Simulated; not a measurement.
in.yaml

```yaml
crystal:
  periodic: [false, false, false]
  atoms:
    - {symbol: Al, position_ang: [0.000000, 0.000000, 1.890600]}
    - {symbol: B, position_ang: [0.000000, 0.000000, -0.109500]}
    - {symbol: P, position_ang: [0.000000, 0.000000, -1.781100]}
basis:
  gaussian: {orbitals: cc-pVTZ}
magnetization: {spin_polarized: false, initial_magnetization: 1}
correlation: {method: sc_nevpt2, electrons: outside_noble_gas, active_space: {window: {electrons: 11, orbitals: 12}, shells: [{species: Al, l: s, shell: 3}, {species: Al, l: p, shell: 3}, {species: B, l: s, shell: 2}, {species: B, l: p, shell: 2}, {species: P, l: s, shell: 3}, {species: P, l: p, shell: 3}]}}
```

```sh
$ dft run in.yaml --threads 2 --pin off --events-out ev --progress --plain --max-ram 24576MiB --backend cuda --devices 0, --max-vram 18GiB
```

(1) Roughly how long does this take on 2 threads of AMD EPYC 7R13 with a shared H100 80 GB, shared host, and how much host memory?

```
1113 factors; integrals over basis functions are off by at most 1.8e-7 eV
mean field evaluation 1: about -16521.4692 eV, gradient 1.9e1 eV
mean field evaluation 2: about -16521.4796 eV, gradient 1.9e1 eV
mean field evaluation 4: about -16523.5198 eV, gradient 4.8e0 eV
mean field evaluation 8: about -16523.8791 eV, gradient 4.0e-1 eV
mean field evaluation 16: about -16521.7894 eV, gradient 1.8e1 eV
mean field evaluation 32: about -16520.1937 eV, gradient 1.0e-5 eV
mean field evaluation 64: about -16519.9199 eV, gradient 9.9e0 eV
mean field evaluation 96: about -16520.9243 eV, gradient 2.8e-1 eV
mean field evaluation 128: about -16523.1546 eV, gradient 8.3e0 eV
mean field -16524.17879255 eV, -607.2523701355 hartree, gradient 5.2e-6 eV, S^2 0.750000; 11 other end points of the search recorded, 0 dependent functions left out
reference -16524.17879255 eV, -607.2523701355 hartree; 17, 16 occupied and 81, 82 virtual orbitals, 1113 factors
state -16527.83501644 eV, -607.3867338852 hartree
state -16527.83501644 eV, -607.3867338852 hartree; corrected -16532.02630794 eV, -607.5407610068 hartree
Total energy: -16532.02630794 eV, -607.5407610068 hartree
Checks for a lower state left out: starts, orbital_swaps
```

Answers

(1) 20 s wall and 0.82 GiB.
